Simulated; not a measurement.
The input, for the program:

```yaml
crystal:
  periodic: [false, false, false]
  atoms:
    - {symbol: B, position_ang: [0.000000, -0.942503, 1.578277]}
    - {symbol: Ge, position_ang: [0.000000, 0.265030, 0.028430]}
    - {symbol: C, position_ang: [0.000000, -0.754527, -1.592575]}
basis:
  gaussian: {orbitals: cc-pVDZ}
magnetization: {spin_polarized: true, initial_magnetization: 11}
correlation: {method: ccsdt, electrons: outside_noble_gas}
scf: {omitted_lower_state_checks: [cluster_reference]}
```

```sh
$ dft run in.yaml --threads 1 --pin off --events-out ev --progress --plain --max-ram 2393MiB
```

(1) What does the program do with this input?

Results:

(1) Converged. The settings were drawn as a stress test.
```
these checks for a lower state are left out or cut short: cluster_reference
1069 factors; integrals over basis functions are off by at most 1.5e-7 eV
mean field evaluation 1: about -58146.3404 eV, gradient 1.0e1 eV
mean field evaluation 2: about -58146.3539 eV, gradient 1.0e1 eV
mean field evaluation 4: about -58147.4607 eV, gradient 7.6e-1 eV
mean field evaluation 8: about -58147.4703 eV, gradient 1.2e-3 eV
mean field evaluation 16: about -58147.4644 eV, gradient 5.6e-1 eV
mean field -58147.47027263 eV, -2136.8801187483 hartree, gradient 3.8e-6 eV, S^2 35.751724; 2 other end points of the search recorded, 0 dependent functions left out
16 core orbitals not correlated: weight in the atoms' cores, before any rotation towards them, 0.997 or more for the frozen orbitals, at most 0.003 for the correlated occupied ones
reference -58147.47027263 eV, -2136.8801187483 hartree; 11, 0 occupied and 28, 39 virtual orbitals, 1069 factors
second order -1.53522728 eV of doubles, -0.00000000 eV of singles
cycle   1  -1.86871546 eV  change   -3.3e-1 eV  update   4.2e-2
cycle   2  -1.99746845 eV  change   -1.3e-1 eV  update   1.4e-2
cycle   3  -2.00085422 eV  change   -3.4e-3 eV  update   2.9e-3
cycle   4  -2.00093863 eV  change   -8.4e-5 eV  update   1.2e-3
cycle   5  -2.00059456 eV  change    3.4e-4 eV  update   8.5e-4
cycle   6  -2.00072244 eV  change   -1.3e-4 eV  update   5.2e-4
cycle   7  -2.00086443 eV  change   -1.4e-4 eV  update   1.6e-4
cycle   8  -2.00082710 eV  change    3.7e-5 eV  update   4.3e-5
cycle   9  -2.00081391 eV  change    1.3e-5 eV  update   1.4e-5
cycle  10  -2.00081839 eV  change   -4.5e-6 eV  update   4.1e-6
cycle  11  -2.00081900 eV  change   -6.0e-7 eV  update   1.5e-6
cycle  12  -2.00081891 eV  change    9.1e-8 eV  update   5.4e-7
Total energy: -58149.47109154 eV, -2136.9536474870 hartree
Checks for a lower state left out: cluster_reference
```

The CCSDT/cc-pVDZ run behind this (3 atoms in its input) took 8 s (wall time) on one thread of Arm Neoverse V1. The host was shared, and the program was a development build.
